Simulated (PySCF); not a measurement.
A species of formula C4H11N has this rotational fingerprint, computed with PBE0/pcSseg-1 in PySCF (dipole) on a GFN2-xTB geometry, gas phase:

- Rotational constants: A = 12251, B = 2327, C = 2158 MHz
- Dipole components: |μa| = 1.28 D, |μb| = 0.10 D, |μc| = 0.47 D
- Inertial defect: -24.26 u·Å²
- κ: -0.97

Question: Which candidate fits, each taken in the one conformer that was computed?
A. `[CH3:1][NH:2][CH:3]([CH3:4])[CH3:5]` with C1–N2–C3–C4 -74°
B. `[CH3:1][CH2:2][CH2:3][CH2:4][NH2:5]` with C1–C2–C3–C4 177°, C2–C3–C4–N5 66°, C3–C4–N5–H -63° and 56°
C. `[CH3:1][CH2:2][CH2:3][NH:4][CH3:5]` with C1–C2–C3–N4 174°, C2–C3–N4–C5 178°

Answer: B. It is CCCCN, a near-prolate asymmetric top, point group C1. The candidates at the same level (rigid rotor, commonest isotopes):

| SMILES | A (MHz) | B (MHz) | C (MHz) | μa (D) | μb (D) | μc (D) | Δ (u·Å²) | point group | rotor |
| --- | --- | --- | --- | --- | --- | --- | --- | --- | --- |
| CCCCN | 12251 | 2327 | 2158 | 1.28 | 0.10 | 0.47 | -24.26 | C1 | near-prolate asymmetric top |
| CCCNC | 18752 | 2066 | 1960 | 0.00 | 0.25 | 0.92 | -13.70 | – | near-prolate asymmetric top |
| CNC(C)C | 7581 | 3642 | 2734 | 0.12 | 0.43 | 0.89 | -20.56 | C1 | asymmetric top |

`CCCNC` has A 53 % too high; `CNC(C)C` has B 57 % too high. No structure here is proved a minimum.

Run times: 3 timed runs behind this (PBE0/pcSseg-1 NMR shielding; inputs of 16 atoms) took 12 to 13 s of wall time each, on one thread (processor not recorded).
